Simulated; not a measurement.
One start relaxed at several levels (unnamed code in def2-TZVP; r2SCAN unrestricted, B3LYP (VWN5) unrestricted, PBE0 unrestricted): methyl formate, multiplicity 1.

```xyz
8

C     -1.0215    -0.1614     0.0731
O      0.3085    -0.7045     0.2352
C      1.3164     0.1441    -0.0432
O      1.1854     1.2846    -0.4217
H     -1.1936     0.1463    -0.9860
H     -1.6808    -0.9883     0.3290
H     -1.1804     0.6603     0.6890
H      2.2659    -0.3812     0.1246
```
Charge 0, spin multiplicity 1.

Bonds are judged by distance (1.2 times the sum of covalent radii, 1.32 for bridging hydrogen, 1.5 where pieces are held stiffly; atoms across a flat four-ring of two O, N, S or halogen bridges, and doubly bridged s-block atoms, are not joined).

```json
[
 {"level": "r2SCAN", "first stationary point": "minimum", "lowering from it (kcal/mol)": "0.0", "final structure": "same bonds", "point group": "Cs", "C–O bonds (Å)": "1.200 to 1.441", "C–H bonds (Å)": "1.087 to 1.101", "lowest mode (cm⁻¹)": "140", "rough cost (core-s, shared machine)": "200"},
 {"level": "B3LYP (VWN5)", "first stationary point": "minimum", "lowering from it (kcal/mol)": "0.0", "final structure": "same bonds", "point group": "Cs", "C–O bonds (Å)": "1.199 to 1.441", "C–H bonds (Å)": "1.086 to 1.099", "lowest mode (cm⁻¹)": "128", "rough cost (core-s, shared machine)": "200"},
 {"level": "PBE0", "first stationary point": "minimum", "lowering from it (kcal/mol)": "0.0", "final structure": "same bonds", "point group": "Cs", "C–O bonds (Å)": "[?]", "C–H bonds (Å)": "[?]", "lowest mode (cm⁻¹)": "[?]", "rough cost (core-s, shared machine)": "200"}
]
```

**Question.** Estimate the withheld PBE0 entries.

**Answer.** 
- PBE0, C–O bonds (Å): 1.196 to 1.428
- PBE0, C–H bonds (Å): 1.087 to 1.100
- PBE0, lowest mode (cm⁻¹): 130

No other multiplicity that converged ends lower. At the end point <S²> = 0.00.
